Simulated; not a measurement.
Strength of the C–H bond: CH2FO → CHFO + H

Species: CH2FO `[O]CF`, doublet; CHFO (formyl fluoride) `O=CF`, singlet; H atom, doublet. 

Shapes, held fixed at every level: PBE0-D4/def2-TZVP. Programs: an electronic-structure code. The zero-point and thermal change to 298 K, harmonic and unscaled (PBE0-D4/def2-TZVP), is -18.1 kJ/mol.

| level | kind | ΔH(298 K) (kJ/mol) | less CCSD(T)/CBS estimate | core time (sum over the molecules) |
| --- | --- | --- | --- | --- |
| PBE-D4/def2-TZVPP | GGA | +50.2 | +8.6 | 8.2 s |
| r2SCAN-D4/def2-TZVPP | meta-GGA | +65.1 | +23.5 | 12 s |
| B3LYP-D4/def2-TZVPP | global hybrid | +61.6 | +20.0 | 6.5 s |
| MP2/def2-SVP | perturbation theory | -13.7 | -55.3 | – |
| MP2/def2-TZVPP | perturbation theory | -2.7 | -44.3 | – |
| CCSD(T)/def2-SVP | coupled cluster or CI | +27.3 | -14.3 | 4.5 s |
| CCSD(T)/CBS estimate | coupled cluster or CI | +41.6 | 0.0 | 1.8 min |

The highest level, CCSD(T)/CBS estimate, gives ΔH(298 K) = +41.6 kJ/mol; the levels span -13.7 to +65.1. They disagree on the sign: 5 of 7 are positive. A fragment pairs its electrons up again, so this isn't a typical strength of such a bond. The column of differences is taken from that level and isn't an error. No measured value is set beside it here. Open shells run unrestricted unless RO is named. The CBS estimate extrapolates MP2 from def2-TZVPP and def2-QZVPP and adds CCSD(T) − MP2 in the triple-zeta set, cores frozen. Core time is wall time times threads, on shared x86 and Arm servers, and rough.

Run times: 17 of the runs behind this (inputs of 4 to 11 atoms) took 0.3 s to 7 min of wall time each (median 2.5 s), on 2 to 4 threads of various AMD EPYC, Arm Neoverse and Intel Xeon processors (where recorded), plus one NVIDIA H100 GPU for one of the runs. Some hosts and some GPUs were shared, so the times are rough. The program was a development build.
